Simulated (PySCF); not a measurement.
Gas-phase reaction: 4 CCl4 + C4H8 (1-butene) ⇌ 4 t-C2H2Cl2 + 4 Cl2

Energies from PySCF, thermal terms from the rigid-rotor harmonic-oscillator model, ideal gas at 1 bar. S°(298 K) at PBE0/def2-TZVP differs from the NASA 1993 table for C4H8 (1-butene) (-15 J/mol/K); whether the harmonic model or the table's entry is off was not settled. † marks an energy on the PBE0/def2-TZVP geometry and frequencies; other levels use their own. MP2 freezes the core. 6-31G* has spherical d functions here. All species are closed-shell singlets. B3LYP is the form with VWN-RPA correlation. MP2 isn't extrapolated to the basis-set limit; its ΔH°(298 K) is 526.0 kJ in def2-SVP and 471.9 kJ in def2-TZVPP. The harmonic model lacks anharmonicity and excited electronic states, which grow with temperature; levels with a mode under 35 cm⁻¹ are left out. Internal rotation in C4H8 (1-butene) is treated as a harmonic vibration of one conformer, which makes the entropy rough.

```csv
level,"ΔE electronic, kJ","ΔH°(298 K), kJ","ΔS°(298 K), J/K","ΔG°(2000 K), kJ"
B3LYP/6-31G*,334,328,522,-654
BLYP/def2-TZVP†,220,214,520,-764
M06-2X/def2-TZVP†,373,367,520,-610
MP2/def2-SVP†,532,526,520,-451
PBE/def2-TZVP†,346,340,520,-637
PBE0/def2-SVP†,467,461,520,-516
PBE0/def2-TZVP,374,368,520,-609
LDA/def2-TZVP†,515,509,520,-469
ωB97M-V/def2-TZVP†,406,400,520,-577
```
ΔH° is lowest at BLYP/def2-TZVP† and highest at MP2/def2-SVP†. No reference value is set beside these.
